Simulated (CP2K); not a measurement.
# One shape, several levels: N2H4 (hydrazine)

Aim: a comparison of 4 runs (HF/3-21G, AM1, DFTB2, GFN2-xTB) of N2H4 (hydrazine). 

The results are computed with CP2K 2026.2.

1 further run of the same task is left out (it didn't finish).

**1. The system as given**

The species is N2H4 (6 atoms), meant as a singlet with charge 0. SMILES: `NN`. The N1–H4 distance was set to 1.314 Å, away from the relaxed value.

Bond lengths: N1–N2 1.415 Å, N1–H3 1.014 Å, N2–H5 1.014 Å, N2–H6 1.011 Å. Angles: N1–N2–H5 112.7°, N1–N2–H6 108.2°, N2–N1–H3 112.7°, H5–N2–H6 108.3°. A long bond or contact: N1–H4 1.314 Å.

**2. The energy at HF/3-21G (run 1)**

Input file calc.inp:

```
&GLOBAL
 PROJECT calc
 RUN_TYPE ENERGY
 PRINT_LEVEL MEDIUM
&END GLOBAL
&FORCE_EVAL
 METHOD Quickstep
 &DFT
  BASIS_SET_FILE_NAME ./3_21g.basis
  POTENTIAL_FILE_NAME POTENTIAL
  CHARGE 0
  MULTIPLICITY 1
  &QS
   METHOD GAPW
   EPS_DEFAULT 1.0E-10
  &END QS
  &MGRID
   CUTOFF 280
   REL_CUTOFF 50
   NGRIDS 4
  &END MGRID
  &POISSON
   PERIODIC NONE
   POISSON_SOLVER MULTIPOLE
  &END POISSON
  &SCF
   SCF_GUESS ATOMIC
   EPS_SCF 1.0E-07
   MAX_SCF 100
   ADDED_MOS 5
   &DIAGONALIZATION
    ALGORITHM STANDARD
   &END DIAGONALIZATION
   &MIXING
    METHOD DIRECT_P_MIXING
    ALPHA 0.4
   &END MIXING
  &END SCF
  &XC
   &XC_FUNCTIONAL NONE
   &END XC_FUNCTIONAL
   &HF
    FRACTION 1
    &SCREENING
     EPS_SCHWARZ 1.0E-10
     SCREEN_ON_INITIAL_P F
    &END SCREENING
    &INTERACTION_POTENTIAL
     POTENTIAL_TYPE COULOMB
    &END INTERACTION_POTENTIAL
    &MEMORY
     MAX_MEMORY 1050
    &END MEMORY
   &END HF
  &END XC
  &PRINT
   &MOMENTS
    PERIODIC F
    REFERENCE COM
    MAX_MOMENT 1
   &END MOMENTS
   &MO ON
    ENERGIES T
    OCCUPATION_NUMBERS T
    NDIGITS 6
    &EACH
     QS_SCF 0
    &END EACH
    ADD_LAST NUMERIC
   &END MO
   &LOWDIN ON
   &END LOWDIN
   &HIRSHFELD OFF
   &END HIRSHFELD
  &END PRINT
 &END DFT
 &SUBSYS
  &CELL
   ABC [angstrom] 8.7 9.7 8.6
   PERIODIC NONE
  &END CELL
  &COORD
   SCALED T
   N    0.51121609   0.45047680   0.51013953
   N    0.57815862   0.58300258   0.49781395
   H    0.40304368   0.44677577   0.46637209
   H    0.59695632   0.36329639   0.43174651
   H    0.53868736   0.63670361   0.40483721
   H    0.55220460   0.63651804   0.59516279
  &END COORD
  &KIND N
   BASIS_SET 3-21G
   POTENTIAL ALL
   LEBEDEV_GRID 194
   RADIAL_GRID 100
  &END KIND
  &KIND H
   BASIS_SET 3-21G
   POTENTIAL ALL
   LEBEDEV_GRID 194
   RADIAL_GRID 100
  &END KIND
 &END SUBSYS
&END FORCE_EVAL
```

Command:

```
$ OMP_NUM_THREADS=1 cp2k.psmp -i calc.inp -o calc.out
```

The program printed:

```text
CP2K| version string:                                       CP2K version 2026.2
[...]
 GLOBAL| Method name                                                        CP2K
[...]
 GLOBAL| Run type                                                         ENERGY
[...]
 DFT| Spin restricted Kohn-Sham (RKS) calculation                            RKS
 DFT| Multiplicity                                                             1
[...]
 DFT| Charge                                                                   0
[...]
 QS| Method:                                                                GAPW
[...]
 QS| Density cutoff [a.u.]:                                                140.0
[...]
 QS| Relative density cutoff [a.u.]:                                        25.0
[...]
                             - Atoms:                                          6
[...]
                             - Spherical basis functions:                     26
[...]
 Number of electrons:                                                         18
[...]
     1 P_Mix/Diag. 0.40E+00    0.2     0.47147321      -110.7920000840 -1.11E+02
[...]
    17 DIIS/Diag.  0.14E-06    0.2     0.00000009      -110.5021818030 -1.42E-13
  *** SCF run converged in    17 steps ***
[...]
  Overlap energy of the core charge distribution:               0.00000057163829
  Self energy of the core charge distribution:               -101.24104932184676
  Core Hamiltonian energy:                                    -12.46440282484103
  Hartree energy:                                              34.40473689890859
  Exchange-correlation energy:                                  0.00000000000000
  Hartree-Fock Exchange energy:                               -14.50471441871507
[...]
                     Mulliken Population Analysis
 #  Atom  Element  Kind  Atomic population                           Net charge
       1     N        1          7.513372                             -0.513372
       2     N        1          7.590207                             -0.590207
       3     H        2          0.704407                              0.295593
       4     H        2          0.792735                              0.207265
       5     H        2          0.716176                              0.283824
       6     H        2          0.683102                              0.316898
 # Total charge                             18.000000                 -0.000000
[...]
  Dipole moment [Debye]
    X= -0.1839679E+01 Y=  0.8319679E+00 Z= -0.1564055E+01  Total=      2.5539887
 ENERGY| Total FORCE_EVAL ( QS ) energy [hartree]           -110.502181802950858
[...]
```

Run time: 3.9 s. Hardware: 1 thread of Arm Neoverse V1, shared host; peak memory 0.41 GiB.

**3. The energy at AM1 (run 2)**

Input file gas.inp:

```
&GLOBAL
  PROJECT gas
  RUN_TYPE ENERGY
  PRINT_LEVEL MEDIUM
&END GLOBAL

&FORCE_EVAL
  METHOD Quickstep
  &DFT
    &QS
      METHOD AM1
      EPS_DEFAULT 1.0E-10
      &SE
        &COULOMB
          CUTOFF [angstrom] 50
          RC_RANGE [angstrom] 0
        &END COULOMB
        &EXCHANGE
          CUTOFF [angstrom] 50
          RC_RANGE [angstrom] 0
        &END EXCHANGE
      &END SE
    &END QS
    &POISSON
      PERIODIC NONE
      POISSON_SOLVER ANALYTIC
    &END POISSON
    &SCF
      SCF_GUESS ATOMIC
      EPS_SCF 1.0E-06
      MAX_SCF 150
      ADDED_MOS 8
      &DIAGONALIZATION
        ALGORITHM STANDARD
      &END DIAGONALIZATION
      &MIXING
        METHOD DIRECT_P_MIXING
        ALPHA 0.4
      &END MIXING
    &END SCF
    &PRINT
      &MOMENTS
        PERIODIC F
        REFERENCE COM
        MAX_MOMENT 1
      &END MOMENTS
      &MO ON
        ENERGIES T
        OCCUPATION_NUMBERS T
        NDIGITS 6
        &EACH
          QS_SCF 0
        &END EACH
        ADD_LAST NUMERIC
      &END MO
      &HIRSHFELD OFF
      &END HIRSHFELD
    &END PRINT
  &END DFT
  &SUBSYS
    &CELL
      ABC 13.7 14.7 13.6
      PERIODIC NONE
    &END CELL
    &COORD
      N     -0.307240    -0.506550     0.351480
      N      0.275160     0.778950     0.245480
      H     -1.248340    -0.542450    -0.024920
      H      0.438700    -1.352200    -0.322700
      H     -0.068240     1.299850    -0.554120
      H      0.049360     1.298050     1.082680
    &END COORD
    &TOPOLOGY
      &CENTER_COORDINATES
      &END CENTER_COORDINATES
    &END TOPOLOGY
  &END SUBSYS
&END FORCE_EVAL
```

Command:

```
$ OMP_NUM_THREADS=1 cp2k.psmp -i gas.inp > gas.out 2>&1
```

The program printed:

```text
CP2K| version string:                                       CP2K version 2026.2
[...]
 GLOBAL| Method name                                                        CP2K
[...]
 GLOBAL| Run type                                                         ENERGY
[...]
 *** WARNING in qs_environment.F:2210 :: More added MOs requested than     ***
 *** available. The full set of unoccupied MOs will be used. Use           ***
 *** 'ADDED_MOS -1' to always use all available MOs and to get rid of this ***
[...]
                             - Atoms:                                          6
[...]
                             - Spherical basis functions:                     12
[...]
 Number of electrons:                                                         14
[...]
     1 P_Mix/Diag. 0.40E+00    0.0     0.77389698       -13.3445694807 -1.33E+01
[...]
    17 DIIS/Diag.  0.16E-06    0.0     0.00000034       -17.1734130650 -5.13E-12
  *** SCF run converged in    17 steps ***
  Core-core repulsion energy [eV]:                            576.53437359526265
  Core Hamiltonian energy [eV]:                              -753.82692152296863
  Two-electron integral energy [eV]:                         -580.03957422193685
  Electronic energy [eV]:                                   -1043.84670863393717
  Total energy [eV]:                                         -467.31233503867446
  Atomic reference energy [eV]:                               469.23890630191823
  Heat of formation [kcal/mol]:                                44.42779228760087
[...]
 SE_DIPOLE| Moment [Debye]          1.53789671      -0.49888687       1.53662918
 SE_DIPOLE| Derivative [a.u.]       0.00000000       0.00000000       0.00000000
 ENERGY| Total FORCE_EVAL ( QS ) energy [hartree]            -17.173413064991198
[...]
```

It took 0.26 s on 1 thread of Arm Neoverse V1, shared host.

Run 3 isn't shown in full; the table further down has it.

**4. A single-point energy at GFN2-xTB (run 4)**

Edit gas.inp of step 3 so:

```diff
@@ -1,7 +1 @@
-&GLOBAL
-  PROJECT gas
-  RUN_TYPE ENERGY
-  PRINT_LEVEL MEDIUM
-&END GLOBAL
-
 &FORCE_EVAL
@@ -9,15 +3,14 @@
   &DFT
+    CHARGE 0
+    MULTIPLICITY 1
     &QS
-      METHOD AM1
+      METHOD XTB
       EPS_DEFAULT 1.0E-10
-      &SE
-        &COULOMB
-          CUTOFF [angstrom] 50
-          RC_RANGE [angstrom] 0
-        &END COULOMB
-        &EXCHANGE
-          CUTOFF [angstrom] 50
-          RC_RANGE [angstrom] 0
-        &END EXCHANGE
-      &END SE
+      &XTB
+        GFN_TYPE TBLITE
+        &TBLITE
+          METHOD GFN2
+        &END TBLITE
+        CHECK_ATOMIC_CHARGES F
+      &END XTB
     &END QS
@@ -31,3 +24,3 @@
       MAX_SCF 150
-      ADDED_MOS 8
+      ADDED_MOS 4
       &DIAGONALIZATION
@@ -61,3 +54,3 @@
     &CELL
-      ABC 13.7 14.7 13.6
+      ABC [angstrom] 11.7 12.7 11.6
       PERIODIC NONE
@@ -78 +71,7 @@
 &END FORCE_EVAL
+
+&GLOBAL
+  PROJECT gas
+  RUN_TYPE ENERGY
+  PRINT_LEVEL MEDIUM
+&END GLOBAL
```

Command:

```
$ OMP_NUM_THREADS=1 cp2k.psmp -i gas.inp > gas.out 2>&1
```

The program printed:

```text
CP2K| version string:                                       CP2K version 2026.2
[...]
 GLOBAL| Method name                                                        CP2K
[...]
 GLOBAL| Run type                                                         ENERGY
[...]
                             - Atoms:                                          6
[...]
                             - Spherical basis functions:                     12
[...]
 Number of electrons:                                                         14
[...]
  *** SCF run converged in    11 steps ***
[...]
  Fermi energy:                                                -0.18352297636507
[...]
 TB_DIPOLE| Moment [Debye]         -0.59578117       0.42853677      -0.38710885
 TB_DIPOLE| Derivative [a.u.]       0.00000000       0.00000000       0.00000000
[...]
 ENERGY| Total FORCE_EVAL ( QS ) energy [hartree]             -7.784362197999325
[...]
```

It took 0.26 s on 1 thread of Arm Neoverse V1, shared host.

**5. All runs side by side**

| run | level | scheme | SCF convergence threshold | energy (Eh) | dipole moment (D) | HOMO energy (eV) | LUMO energy (eV) | wall time |
| --- | --- | --- | --- | --- | --- | --- | --- | --- |
| 1 | HF/3-21G | GAPW | 1e-07 | -110.502182 | 2.55 | -10.36 | 5.88 | 3.9 s |
| 2 | AM1 | – | 1e-06 | -17.173413 | 2.23 | -10.01 | 2.25 | 0.26 s |
| 3 | DFTB2 | – | 1e-07 | -6.157193 | 1.04 | – | – | 0.42 s |
| 4 | GFN2-xTB | – | 1e-06 | -7.784362 | 0.83 | -10.19 | -4.08 | 0.26 s |

**6. What came out**

```
                                        quantity        value
                             run 4: total energy  -7.78436 Eh
run 4: dipole moment (from atomic charges alone)       0.83 D
                              run 4: HOMO energy    -10.19 eV
                              run 4: LUMO energy     -4.08 eV
                            run 4: HOMO–LUMO gap      6.11 eV
```

The dipole moment (its size) runs from 0.83 D (GFN2-xTB) to 2.55 D (HF/3-21G). The two ends differ in method and basis and Hamiltonian. Some of these are taken from atomic charges alone. Over runs 1, 2, 4 the HOMO–LUMO gap runs from 6.11 eV (GFN2-xTB) to 16.24 eV (HF/3-21G). Force-field and semi-empirical energies have zeros of their own, so their totals don't compare. All runs together took 4.9 s, the longest 3.9 s.
